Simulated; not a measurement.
Starting geometry of a relaxation: [CH3]+, multiplicity 1.

```xyz
4

C      0.0026    -0.0141    -0.0109
H      1.1075    -0.2005     0.0217
H     -0.7361    -0.8201     0.0201
H     -0.3741     1.0347    -0.0310
```
Charge +1, spin multiplicity 1.

### Question
Describe the outcome of relaxing it with PBE/def2-TZVP, unrestricted.

### Answer
After 5 energy evaluations the energy has fallen by 0.017 eV and the intended bonds are there, in a shape that is trigonal planar. The end point (D3h): minimum.

Final distances C1–H2 1.101 Å, C1–H3 1.101 Å, C1–H4 1.101 Å; angles at C1 120, 120, 120°.

No other multiplicity that converged ends lower. At the end point <S²> = 0.00. Bonds are judged by distance (1.2 times the sum of covalent radii, 1.32 for bridging hydrogen, 1.5 where pieces are held stiffly; atoms across a flat four-ring of two O, N, S or halogen bridges, and doubly bridged s-block atoms, are not joined).
